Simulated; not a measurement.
# Molecular dynamics of C3H9N

The input (input.yaml):

```yaml
crystal:
  periodic: [false, false, false]
  atoms:
    - { symbol: "N", position_ang: [0.205949, -0.070286, -2.67353] }
    - { symbol: H, position_ang: [0.335084, -1.003409, -3.031594] }
    - { symbol: H, position_ang: [0.358857, 0.047538, -1.684987] }
    - { symbol: H, position_ang: [-0.566712, 0.444014, -3.065436] }
    - { symbol: C, position_ang: [-0.204063, 0.060365, 2.01937] }
    - { symbol: C, position_ang: [-0.42378, -0.525107, 0.639022] }
    - { symbol: C, position_ang: [0.515819, 0.658129, 0.825664] }
    - { symbol: H, position_ang: [-1.011689, 0.632237, 2.466009] }
    - { symbol: H, position_ang: [0.379842, -0.514228, 2.731862] }
    - { symbol: H, position_ang: [-1.37829, -0.350728, 0.151577] }
    - { symbol: H, position_ang: [0.012114, -1.495671, 0.41999] }
    - { symbol: H, position_ang: [1.584047, 0.485196, 0.732951] }
    - { symbol: H, position_ang: [0.192723, 1.632051, 0.469201] }
basis:
  gaussian: { orbitals: "6-31G" }
hamiltonian:
  xc: r2scan
md:
  timestep: 1.0
  n_steps: 150
  ensemble: nvt_langevin
  temperature: 300.0
  initial_velocities: maxwell_boltzmann
  seed: 911651
  friction: 0.005
  temperature_schedule:
    - { n_steps: 37, end_temperature: 300.0 }
    - { n_steps: 113, end_temperature: 75.0 }
scf:
  lower_state_search: "off"
```

Command:

```bash
$ dft run input.yaml --threads 1 --pin off --max-ram 2048MiB --backend cpu --events-out ev --progress --plain --runs-dir out
```

It starts from a partly relaxed structure (largest force component 0.09 eV/Å).

Output, in part (one step line in 2, the closing report, with atoms numbered from 0):

```
md step     0: t =     0.00 fs  T =   276.9 K (target 300.0 K)  F+E_penalty+E_count = -4742.30820953 eV  E_kin = 0.465336 eV  (14 SCF iters)
md step     2: t =     2.00 fs  T =   214.3 K (target 300.0 K)  F+E_penalty+E_count = -4742.19015564 eV  E_kin = 0.360082 eV  (19 SCF iters)
md step     4: t =     4.00 fs  T =   192.8 K (target 300.0 K)  F+E_penalty+E_count = -4742.13763534 eV  E_kin = 0.324045 eV  (17 SCF iters)
md step     6: t =     6.00 fs  T =   139.1 K (target 300.0 K)  F+E_penalty+E_count = -4742.05176295 eV  E_kin = 0.233752 eV  (18 SCF iters)
md step     8: t =     8.00 fs  T =   123.1 K (target 300.0 K)  F+E_penalty+E_count = -4742.05199918 eV  E_kin = 0.206816 eV  (19 SCF iters)
md step    10: t =    10.00 fs  T =   147.5 K (target 300.0 K)  F+E_penalty+E_count = -4742.12704070 eV  E_kin = 0.247889 eV  (18 SCF iters)
md step    12: t =    12.00 fs  T =   183.1 K (target 300.0 K)  F+E_penalty+E_count = -4742.14879105 eV  E_kin = 0.307632 eV  (19 SCF iters)
md step    14: t =    14.00 fs  T =   185.2 K (target 300.0 K)  F+E_penalty+E_count = -4742.17253852 eV  E_kin = 0.311240 eV  (19 SCF iters)
md step    16: t =    16.00 fs  T =   188.0 K (target 300.0 K)  F+E_penalty+E_count = -4742.18536664 eV  E_kin = 0.315958 eV  (18 SCF iters)
md step    18: t =    18.00 fs  T =   185.9 K (target 300.0 K)  F+E_penalty+E_count = -4742.16799131 eV  E_kin = 0.312344 eV  (18 SCF iters)
md step    20: t =    20.00 fs  T =   171.9 K (target 300.0 K)  F+E_penalty+E_count = -4742.15151882 eV  E_kin = 0.288812 eV  (18 SCF iters)
md step    22: t =    22.00 fs  T =   163.8 K (target 300.0 K)  F+E_penalty+E_count = -4742.13100464 eV  E_kin = 0.275163 eV  (18 SCF iters)
md step    24: t =    24.00 fs  T =   164.3 K (target 300.0 K)  F+E_penalty+E_count = -4742.09017257 eV  E_kin = 0.276055 eV  (18 SCF iters)
md step    26: t =    26.00 fs  T =   161.7 K (target 300.0 K)  F+E_penalty+E_count = -4742.08345285 eV  E_kin = 0.271694 eV  (17 SCF iters)
md step    28: t =    28.00 fs  T =   152.6 K (target 300.0 K)  F+E_penalty+E_count = -4742.04238019 eV  E_kin = 0.256487 eV  (18 SCF iters)
md step    30: t =    30.00 fs  T =   177.7 K (target 300.0 K)  F+E_penalty+E_count = -4742.09248460 eV  E_kin = 0.298524 eV  (18 SCF iters)
md step    32: t =    32.00 fs  T =   191.6 K (target 300.0 K)  F+E_penalty+E_count = -4742.12225749 eV  E_kin = 0.321918 eV  (18 SCF iters)
md step    34: t =    34.00 fs  T =   218.9 K (target 300.0 K)  F+E_penalty+E_count = -4742.16126269 eV  E_kin = 0.367899 eV  (18 SCF iters)
md step    36: t =    36.00 fs  T =   216.0 K (target 300.0 K)  F+E_penalty+E_count = -4742.16135572 eV  E_kin = 0.363005 eV  (17 SCF iters)
md step    38: t =    38.00 fs  T =   181.1 K (target 299.0 K)  F+E_penalty+E_count = -4742.13293015 eV  E_kin = 0.304236 eV  (18 SCF iters)
md step    40: t =    40.00 fs  T =   170.8 K (target 295.0 K)  F+E_penalty+E_count = -4742.13303748 eV  E_kin = 0.287023 eV  (19 SCF iters)
md step    42: t =    42.00 fs  T =   161.3 K (target 291.0 K)  F+E_penalty+E_count = -4742.13190722 eV  E_kin = 0.271046 eV  (19 SCF iters)
md step    44: t =    44.00 fs  T =   182.3 K (target 287.1 K)  F+E_penalty+E_count = -4742.17450804 eV  E_kin = 0.306349 eV  (19 SCF iters)
md step    46: t =    46.00 fs  T =   161.7 K (target 283.1 K)  F+E_penalty+E_count = -4742.14836701 eV  E_kin = 0.271770 eV  (19 SCF iters)
md step    48: t =    48.00 fs  T =   126.7 K (target 279.1 K)  F+E_penalty+E_count = -4742.09099566 eV  E_kin = 0.212821 eV  (19 SCF iters)
md step    50: t =    50.00 fs  T =   106.5 K (target 275.1 K)  F+E_penalty+E_count = -4742.06371513 eV  E_kin = 0.178879 eV  (19 SCF iters)
md step    52: t =    52.00 fs  T =   118.2 K (target 271.1 K)  F+E_penalty+E_count = -4742.06697647 eV  E_kin = 0.198681 eV  (18 SCF iters)
md step    54: t =    54.00 fs  T =   146.7 K (target 267.1 K)  F+E_penalty+E_count = -4742.13392855 eV  E_kin = 0.246475 eV  (18 SCF iters)
md step    56: t =    56.00 fs  T =   183.8 K (target 263.2 K)  F+E_penalty+E_count = -4742.18648844 eV  E_kin = 0.308871 eV  (17 SCF iters)
md step    58: t =    58.00 fs  T =   172.6 K (target 259.2 K)  F+E_penalty+E_count = -4742.16085523 eV  E_kin = 0.290045 eV  (17 SCF iters)
md step    60: t =    60.00 fs  T =   164.7 K (target 255.2 K)  F+E_penalty+E_count = -4742.14364112 eV  E_kin = 0.276685 eV  (17 SCF iters)
md step    62: t =    62.00 fs  T =   126.6 K (target 251.2 K)  F+E_penalty+E_count = -4742.08719305 eV  E_kin = 0.212700 eV  (19 SCF iters)
md step    64: t =    64.00 fs  T =   139.7 K (target 247.2 K)  F+E_penalty+E_count = -4742.09963695 eV  E_kin = 0.234687 eV  (19 SCF iters)
md step    66: t =    66.00 fs  T =   153.9 K (target 243.3 K)  F+E_penalty+E_count = -4742.12490902 eV  E_kin = 0.258665 eV  (18 SCF iters)
md step    68: t =    68.00 fs  T =   150.4 K (target 239.3 K)  F+E_penalty+E_count = -4742.11257798 eV  E_kin = 0.252792 eV  (18 SCF iters)
md step    70: t =    70.00 fs  T =   159.8 K (target 235.3 K)  F+E_penalty+E_count = -4742.09373018 eV  E_kin = 0.268496 eV  (17 SCF iters)
md step    72: t =    72.00 fs  T =   131.7 K (target 231.3 K)  F+E_penalty+E_count = -4742.05254761 eV  E_kin = 0.221364 eV  (18 SCF iters)
md step    74: t =    74.00 fs  T =   194.3 K (target 227.3 K)  F+E_penalty+E_count = -4742.11101788 eV  E_kin = 0.326475 eV  (18 SCF iters)
md step    76: t =    76.00 fs  T =   223.3 K (target 223.3 K)  F+E_penalty+E_count = -4742.14896845 eV  E_kin = 0.375221 eV  (17 SCF iters)
md step    78: t =    78.00 fs  T =   245.5 K (target 219.4 K)  F+E_penalty+E_count = -4742.19426160 eV  E_kin = 0.412570 eV  (18 SCF iters)
md step    80: t =    80.00 fs  T =   203.1 K (target 215.4 K)  F+E_penalty+E_count = -4742.12619070 eV  E_kin = 0.341367 eV  (17 SCF iters)
md step    82: t =    82.00 fs  T =   145.7 K (target 211.4 K)  F+E_penalty+E_count = -4742.03714419 eV  E_kin = 0.244907 eV  (18 SCF iters)
md step    84: t =    84.00 fs  T =   150.7 K (target 207.4 K)  F+E_penalty+E_count = -4742.03314962 eV  E_kin = 0.253193 eV  (18 SCF iters)
md step    86: t =    86.00 fs  T =   161.3 K (target 203.4 K)  F+E_penalty+E_count = -4742.03954737 eV  E_kin = 0.270962 eV  (18 SCF iters)
md step    88: t =    88.00 fs  T =   225.1 K (target 199.4 K)  F+E_penalty+E_count = -4742.13938227 eV  E_kin = 0.378277 eV  (18 SCF iters)
md step    90: t =    90.00 fs  T =   207.3 K (target 195.5 K)  F+E_penalty+E_count = -4742.13840376 eV  E_kin = 0.348328 eV  (18 SCF iters)
md step    92: t =    92.00 fs  T =   190.7 K (target 191.5 K)  F+E_penalty+E_count = -4742.07505439 eV  E_kin = 0.320459 eV  (18 SCF iters)
md step    94: t =    94.00 fs  T =   193.4 K (target 187.5 K)  F+E_penalty+E_count = -4742.10300886 eV  E_kin = 0.324996 eV  (18 SCF iters)
md step    96: t =    96.00 fs  T =   179.7 K (target 183.5 K)  F+E_penalty+E_count = -4742.07534796 eV  E_kin = 0.302037 eV  (18 SCF iters)
md step    98: t =    98.00 fs  T =   199.7 K (target 179.5 K)  F+E_penalty+E_count = -4742.08877962 eV  E_kin = 0.335599 eV  (18 SCF iters)
md step   100: t =   100.00 fs  T =   221.2 K (target 175.6 K)  F+E_penalty+E_count = -4742.12628904 eV  E_kin = 0.371759 eV  (17 SCF iters)
md step   102: t =   102.00 fs  T =   160.6 K (target 171.6 K)  F+E_penalty+E_count = -4742.02901041 eV  E_kin = 0.269799 eV  (18 SCF iters)
md step   104: t =   104.00 fs  T =   157.6 K (target 167.6 K)  F+E_penalty+E_count = -4742.05659636 eV  E_kin = 0.264767 eV  (18 SCF iters)
md step   106: t =   106.00 fs  T =   171.3 K (target 163.6 K)  F+E_penalty+E_count = -4742.05721792 eV  E_kin = 0.287839 eV  (18 SCF iters)
md step   108: t =   108.00 fs  T =   177.7 K (target 159.6 K)  F+E_penalty+E_count = -4742.06477488 eV  E_kin = 0.298552 eV  (18 SCF iters)
md step   110: t =   110.00 fs  T =   193.9 K (target 155.6 K)  F+E_penalty+E_count = -4742.12976887 eV  E_kin = 0.325861 eV  (17 SCF iters)
md step   112: t =   112.00 fs  T =   158.9 K (target 151.7 K)  F+E_penalty+E_count = -4742.06646213 eV  E_kin = 0.267080 eV  (18 SCF iters)
md step   114: t =   114.00 fs  T =   182.8 K (target 147.7 K)  F+E_penalty+E_count = -4742.10764362 eV  E_kin = 0.307208 eV  (18 SCF iters)
md step   116: t =   116.00 fs  T =   173.3 K (target 143.7 K)  F+E_penalty+E_count = -4742.10337719 eV  E_kin = 0.291236 eV  (19 SCF iters)
md step   118: t =   118.00 fs  T =   168.7 K (target 139.7 K)  F+E_penalty+E_count = -4742.07862905 eV  E_kin = 0.283537 eV  (19 SCF iters)
md step   120: t =   120.00 fs  T =   196.9 K (target 135.7 K)  F+E_penalty+E_count = -4742.11978503 eV  E_kin = 0.330855 eV  (19 SCF iters)
md step   122: t =   122.00 fs  T =   162.8 K (target 131.7 K)  F+E_penalty+E_count = -4742.07120843 eV  E_kin = 0.273568 eV  (19 SCF iters)
md step   124: t =   124.00 fs  T =   163.5 K (target 127.8 K)  F+E_penalty+E_count = -4742.05910161 eV  E_kin = 0.274681 eV  (19 SCF iters)
md step   126: t =   126.00 fs  T =   161.3 K (target 123.8 K)  F+E_penalty+E_count = -4742.06150169 eV  E_kin = 0.271057 eV  (18 SCF iters)
md step   128: t =   128.00 fs  T =   135.6 K (target 119.8 K)  F+E_penalty+E_count = -4742.01431668 eV  E_kin = 0.227784 eV  (18 SCF iters)
md step   130: t =   130.00 fs  T =   194.4 K (target 115.8 K)  F+E_penalty+E_count = -4742.10822680 eV  E_kin = 0.326651 eV  (18 SCF iters)
md step   132: t =   132.00 fs  T =   217.1 K (target 111.8 K)  F+E_penalty+E_count = -4742.14678538 eV  E_kin = 0.364855 eV  (17 SCF iters)
md step   134: t =   134.00 fs  T =   228.5 K (target 107.9 K)  F+E_penalty+E_count = -4742.16423879 eV  E_kin = 0.383896 eV  (18 SCF iters)
md step   136: t =   136.00 fs  T =   215.3 K (target 103.9 K)  F+E_penalty+E_count = -4742.16077940 eV  E_kin = 0.361847 eV  (17 SCF iters)
md step   138: t =   138.00 fs  T =   157.1 K (target 99.9 K)  F+E_penalty+E_count = -4742.06878794 eV  E_kin = 0.264007 eV  (18 SCF iters)
md step   140: t =   140.00 fs  T =   140.7 K (target 95.9 K)  F+E_penalty+E_count = -4742.04706550 eV  E_kin = 0.236500 eV  (17 SCF iters)
md step   142: t =   142.00 fs  T =   144.7 K (target 91.9 K)  F+E_penalty+E_count = -4742.05650357 eV  E_kin = 0.243158 eV  (18 SCF iters)
md step   144: t =   144.00 fs  T =   164.0 K (target 87.9 K)  F+E_penalty+E_count = -4742.09888709 eV  E_kin = 0.275666 eV  (18 SCF iters)
md step   146: t =   146.00 fs  T =   180.4 K (target 84.0 K)  F+E_penalty+E_count = -4742.13450021 eV  E_kin = 0.303176 eV  (18 SCF iters)
md step   148: t =   148.00 fs  T =   164.0 K (target 80.0 K)  F+E_penalty+E_count = -4742.11071918 eV  E_kin = 0.275530 eV  (18 SCF iters)
md step   150: t =   150.00 fs  T =   163.4 K (target 76.0 K)  F+E_penalty+E_count = -4742.12195658 eV  E_kin = 0.274650 eV  (18 SCF iters)
Total energy: -4742.12196389 eV, -174.2697678471 hartree
Atom 0 at     0.239497     0.359246    -3.143113 Å, force     0.536793    -0.194806    -0.538558 eV/Å
Atom 1 at     1.153406     0.323392    -3.551487 Å, force     0.013070     0.040860     0.080164 eV/Å
Atom 2 at     0.115483     0.821894    -2.275115 Å, force    -0.250714     0.174284     0.351905 eV/Å
Atom 3 at    -0.482519    -0.164827    -3.586778 Å, force    -0.308314     0.002255     0.128649 eV/Å
Atom 4 at     0.022544    -0.810614     1.662225 Å, force    -0.175801     0.756747    -1.314808 eV/Å
Atom 5 at    -0.618966    -0.101001     0.438917 Å, force     0.287227     0.005239     0.340478 eV/Å
Atom 6 at     0.580253     0.528067     1.146445 Å, force    -1.336007    -0.709982     0.277028 eV/Å
Atom 7 at    -0.484076    -0.773755     2.627463 Å, force     0.022084    -0.377445    -0.287194 eV/Å
Atom 8 at     0.580919    -1.698902     1.350411 Å, force    -0.114486     0.104473     0.710958 eV/Å
Atom 9 at    -1.604301     0.340288     0.471401 Å, force    -0.160315     0.273169     0.576230 eV/Å
Atom 10 at    -0.453328    -0.491429    -0.561155 Å, force     0.321574    -0.400624     0.112193 eV/Å
Atom 11 at     1.498672     0.451579     0.628496 Å, force     1.041387     0.291631    -0.456582 eV/Å
Atom 12 at     0.413663     1.412252     1.750652 Å, force     0.123504     0.034198     0.019539 eV/Å
Dipole moment:     0.036201    -0.036330    -0.016077 e Å
```

The run went to its last step. The schedule's set-point averaged 150 K over the second half and the system 181 K, so it lags behind the ramp. A run of 0.15 ps of so small a system gives no equilibrium averages. Limits of this set-up: no polarisation functions.

The same pairs are bonded in the first frame and the last. Pairs count as bonded within 1.25 times the sum of covalent radii (0.12 Å more for H–H).

Last frame:

```xyz
13
Properties=species:S:1:pos:R:3
N 0.239 0.359 -3.143
H 1.153 0.323 -3.551
H 0.116 0.822 -2.275
H -0.482 -0.165 -3.587
C 0.022 -0.811 1.662
C -0.619 -0.101 0.439
C 0.580 0.528 1.146
H -0.484 -0.774 2.627
H 0.581 -1.699 1.350
H -1.604 0.340 0.471
H -0.453 -0.491 -0.561
H 1.499 0.452 0.628
H 0.414 1.412 1.751
```

The run took 6.2 min on 1 CPU thread of a shared host.
